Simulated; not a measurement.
Input for the program: R-CAM-B3LYP/def2-TZVPPD on CH3Cl (SMILES CCl). Files ending in .json are basis or fitting sets from the Basis Set Exchange.

Input:
```yaml
crystal:
  periodic: [false, false, false]
  atoms:
    - {symbol: C, position_ang: [-0.30541224, -0.74213277, 3.47661844]}
    - {symbol: Cl, position_ang: [-0.25631001, 1.05504346, 3.44666670]}
    - {symbol: H, position_ang: [0.45498682, -1.08756550, 4.16997221]}
    - {symbol: H, position_ang: [-1.29410657, -1.04564023, 3.80630199]}
    - {symbol: H, position_ang: [-0.10525911, -1.10279925, 2.47218366]}
basis:
  gaussian:
    orbitals: def2-TZVPPD.json
hamiltonian:
  xc: {name: CAM-B3LYP}
scf: {lower_state_search: off}
```

The head of its log:

```
WARN dft: RAYON_NUM_THREADS=1 ignored (pool sized by the plan → 1); use --threads N
Functional definition: CAM-B3LYP
these checks for a lower state are left out or cut short: stability, starts, cluster_reference, orbital_swaps, neighbouring_geometries, increment
integrals: 0.05 GiB planned
685 factors; their error is unknown
integrals: 0.08 GiB planned
203 factors; integrals over basis functions are off by at most 3.5e-5 eV
mean field: 0.49 GiB planned
mean field evaluation 1: about -13607.5504 eV, gradient 2.8e1 eV
mean field evaluation 2: about -13607.8701 eV, gradient 2.4e1 eV
```

Q: Give the final energy of this run.

A: -500.1291 hartree.
